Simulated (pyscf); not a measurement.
Structures and frequencies: ωB97X-D3(BJ)/def2-SVP in PySCF.

**Question.** PBE/def2-TZVP puts the barrier of H₂Si=AsH + hydrogen (H₂) -> AsH₃ + silylene (SiH₂) [singlet] (concerted two-bond exchange; singlet surface; As–Si, H–H broken, As–H, As–H formed) at 41.8 kcal/mol and the reaction energy at +32.2 kcal/mol, from the separated reactants. What do r²SCAN/def2-TZVP, PBE0-D3(BJ)/def2-TZVP, ωB97M-D3(BJ)/def2-TZVP give on the same structures?

**Answer.** r²SCAN: ΔE‡ = 45.7 kcal/mol, ΔE = +34.4 kcal/mol; PBE0-D3(BJ): ΔE‡ = 42.8 kcal/mol, ΔE = +31.2 kcal/mol; ωB97M-D3(BJ): ΔE‡ = 44.2 kcal/mol, ΔE = +25.0 kcal/mol. PBE's barrier lies under all of them, by 1.0 to 3.9 kcal/mol. Its reaction energy lies among theirs. On the product side the descent ends in an adduct with a As–Si contact, 11.4 kcal/mol under the separated species and 26.1 kcal/mol under the saddle at ωB97X-D3(BJ)/def2-TZVP. What is counted as broken (As–Si) persists as a longer contact in the product adduct; parting that adduct is a step of its own. At ωB97X-D3(BJ)/def2-TZVP the barrier from the zero used here is 46.8 kcal/mol. The same reactants have a lower exit, to H₃Si–AsH₂ (barrier +27.5 kcal/mol at ωB97M-D3(BJ)/def2-TZVP, against +44.2 kcal/mol here). This is the saddle that the search found; another between the same sides may lie lower. Elements up to Kr have no core potential and no relativistic terms here.
